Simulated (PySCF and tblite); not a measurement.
Values are calculated unless marked as measured or tabulated.
C3H8O2, numbered as in [CH3:1][O:2][CH2:3][CH2:4][OH:5]. Search: ETKDG and KDG, MMFF94s, GFN2-xTB, 150 starts; geometries at GFN2-xTB. Weights use B3LYP-D3(BJ)/pcSseg-1 (IEF-PCM, acetonitrile) energies plus GFN2-xTB zero-point and thermal terms (modes under about 100 cm⁻¹ blended into free rotors). Symmetry numbers and mirror images are counted. Conformers within 3 kcal/mol (GFN2-xTB free energy) were kept, 10 at most. GIAO shieldings: B3LYP/pcSseg-1 (IEF-PCM, acetonitrile). Shifts are against TMS (¹H), TMS (¹³C) at the same level. Run with PySCF (density fitting) and tblite.

Torsions listed: C1–O2–C3–C4, O2–C3–C4–O5, C3–C4–O5–H5. Of a mirror pair one member is shown.

```
conformer              shape  point group  mirror pair  ΔE(DFT)  Δ(G−E) at 250 K  δ C4 (ppm)
        1    179°, -63°, 51°           C1          yes     0.00             0.00        69.9
        2     80°, 58°, -40°           C1          yes     0.78             0.03        63.2
        3  -178°, -177°, 62°           C1          yes     1.85            -0.28        69.7
        4     -70°, 82°, 60°           C1          yes     2.32             0.09        76.1
        5   180°, 180°, 180°           Cs           no     2.38            -0.42        69.7
        6    73°, 173°, -60°           C1          yes     2.70            -0.06        68.2
        7    -74°, 86°, 178°           C1          yes     2.76            -0.14        76.2
        8  -72°, -169°, -59°           C1          yes     2.93            -0.12        67.5
        9   74°, 173°, -178°           C1          yes     3.29            -0.29        67.3
```

Energies in kcal/mol; the thermal term leaves out symmetry numbers and mirror images.

**Question.** Work out the weights at 250 K and the ¹³C shift of C4 under fast exchange.

**Answer.** RT = 0.497 kcal/mol. Each conformer gets RT ln(σ/g), with σ the rotational symmetry number and g = 2 for a mirror pair: 1: σ = 1, g = 2, G = 0.00 + 0.00 − 0.34 = -0.34, 0.00 above the lowest, exp(−ΔG/RT) = 1.000; 2: σ = 1, g = 2, G = 0.78 + 0.03 − 0.34 = 0.47, 0.81 above the lowest, exp(−ΔG/RT) = 0.194; 3: σ = 1, g = 2, G = 1.85 − 0.28 − 0.34 = 1.23, 1.57 above the lowest, exp(−ΔG/RT) = 0.042; 4: σ = 1, g = 2, G = 2.32 + 0.09 − 0.34 = 2.07, 2.41 above the lowest, exp(−ΔG/RT) = 0.008; 5: σ = 1, g = 1, G = 2.38 − 0.42 + 0.00 = 1.96, 2.30 above the lowest, exp(−ΔG/RT) = 0.010; 6: σ = 1, g = 2, G = 2.70 − 0.06 − 0.34 = 2.29, 2.64 above the lowest, exp(−ΔG/RT) = 0.005; 7: σ = 1, g = 2, G = 2.76 − 0.14 − 0.34 = 2.27, 2.62 above the lowest, exp(−ΔG/RT) = 0.005; 8: σ = 1, g = 2, G = 2.93 − 0.12 − 0.34 = 2.46, 2.81 above the lowest, exp(−ΔG/RT) = 0.004; 9: σ = 1, g = 2, G = 3.29 − 0.29 − 0.34 = 2.66, 3.01 above the lowest, exp(−ΔG/RT) = 0.002. The sum is 1.270, so the weights are 78.8, 15.3, 3.3, 0.6, 0.8, 0.4, 0.4, 0.3, 0.2 %. The averaged shift is 68.9 ppm. At 298.15 K it is 68.8 ppm. At 298.15 K the leading conformer alone gives 69.9 ppm and bare DFT energies give 68.7 ppm.


Conformer gaps in pcSseg-1 on xTB geometries can be 2 kcal/mol off for S=O, P=O and other polar bonds.

Run time: the calculation behind this (13 atoms in its input) took 2.8 min of wall time on one thread of Arm Neoverse V1. The host was shared with other jobs, which can slow a run.
